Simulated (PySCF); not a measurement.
Molecule: SMILES C1=CC=CN1C, C₅H₇N.

Molfile (atoms numbered from 1):
```
C5H7N
     RDKit          3D

 13 13  0  0  0  0  0  0  0  0999 V2000
    1.7161    0.5506    0.3603 C   0  0  0  0  0  0  0  0  0  0  0  0
    0.2826    0.5442    0.2388 N   0  0  0  0  0  0  0  0  0  0  0  0
   -0.5010   -0.5763    0.1808 C   0  0  0  0  0  0  0  0  0  0  0  0
   -1.8061   -0.1839   -0.0318 C   0  0  0  0  0  0  0  0  0  0  0  0
   -1.8076    1.2344   -0.1115 C   0  0  0  0  0  0  0  0  0  0  0  0
   -0.5030    1.6497    0.0555 C   0  0  0  0  0  0  0  0  0  0  0  0
    2.0470    1.5049    0.7919 H   0  0  0  0  0  0  0  0  0  0  0  0
    2.2124    0.4178   -0.6155 H   0  0  0  0  0  0  0  0  0  0  0  0
    2.0410   -0.2575    1.0308 H   0  0  0  0  0  0  0  0  0  0  0  0
   -0.0658   -1.5667    0.3000 H   0  0  0  0  0  0  0  0  0  0  0  0
   -2.6666   -0.8457   -0.1092 H   0  0  0  0  0  0  0  0  0  0  0  0
   -2.6686    1.8824   -0.2632 H   0  0  0  0  0  0  0  0  0  0  0  0
   -0.0692    2.6479    0.0625 H   0  0  0  0  0  0  0  0  0  0  0  0
  1  2  1  0
  2  3  1  0
  3  4  2  0
  4  5  1  0
  5  6  2  0
  6  2  1  0
  1  7  1  0
  1  8  1  0
  1  9  1  0
  3 10  1  0
  4 11  1  0
  5 12  1  0
  6 13  1  0
M  END
```

Geometry PBE0-D3(BJ)/def2-SVP throughout; GIAO in PySCF 2.14, gas phase, one conformer, non-relativistic; equivalent atoms averaged; functional PBE0.

(1) How do the shifts δ (against TMS, NH3 at the same level) depend on the basis set? (ppm; last column core-seconds on 1 thread of an Arm Neoverse V2, shared host)

(2) Which nucleus moves most, in ppm?

(3) Taking the largest basis, def2-TZVP (228 functions), as the yardstick, rank the others by their worst heavy-atom deviation.

Answers

(1) 
```csv
basis set,functions,C3/C6,C4/C5,C1,N2,H11/H12,H10/H13,H7/H8/H9,core-s
STO-3G,37,104.0,98.5,38.4,84.2,5.38,5.31,2.75,2.2
6-31G,68,116.4,107.2,35.4,144.1,6.04,6.35,3.55,4.3
6-31G*,98,112.9,103.8,35.4,142.5,5.90,6.24,3.40,5.9
def2-SVP,119,117.0,107.8,34.5,159.5,5.98,6.17,3.29,8.6
"6-311+G(2d,p)",204,122.6,112.7,35.5,169.6,6.34,6.61,3.57,19
def2-TZVP,228,123.3,113.8,36.1,174.2,6.35,6.62,3.55,24
```

(2) N2 (pyrrole-type ring nitrogen): from 84.2 ppm with STO-3G to 174.2 ppm with def2-TZVP. The smallest spread is 0.83 ppm, at H7/H8/H9. Proton shifts span only some 12 ppm, so a few tenths of a ppm matter as much there as several ppm in carbon.

(3) 6-311+G(2d,p) 4.7 ppm (204 functions), def2-SVP 14.8 ppm (119 functions), 6-31G 30.1 ppm (68 functions), 6-31G* 31.8 ppm (98 functions), STO-3G 90.1 ppm (37 functions).

A small basis that lands close on one nucleus may do so by chance; judge by the trend and by all nuclei.
